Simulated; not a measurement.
FeS₂ in space group Pa-3 (No. 205; Fe on 4a, S on 8c), LDA (plane waves, PAW), all energies at zero smearing, with the estimated change up to a 700 eV cutoff added, with one set of potentials and settings (totals compare only within such a set). Cell of 12 atoms (4 Fe, 8 S): -24645.730 eV.

| element | reference phase | E (eV/atom) |
|---|---|---|
| Fe | Im-3m, 1 atoms in the cell, spin-polarised | -4419.9432 |
| S | Fddd, 32 atoms in the cell | -869.4931 |

Formation energy per atom, worked out: (-24645.730 − 4×(-4419.9432) − 8×(-869.4931))/12 = -0.834 eV/atom (-81 kJ per mol of atoms), at 0 K, without zero-point energy or fitted corrections.

Measured, for comparison: ΔH_f (eV/atom) -0.59 [room temperature; 298 K; as given in McBride, Gordon, Reno, NASA TM-4513 (1993)] against -0.83. The calculation is for a static lattice.

The cell was relaxed with LDA under the symmetry of its start; phonons on a q-mesh show no instability. The run is not spin-polarised. The references are the lowest solids computed at this level, not always the standard phases.

Potentials: the later of the program's two PAW sets.
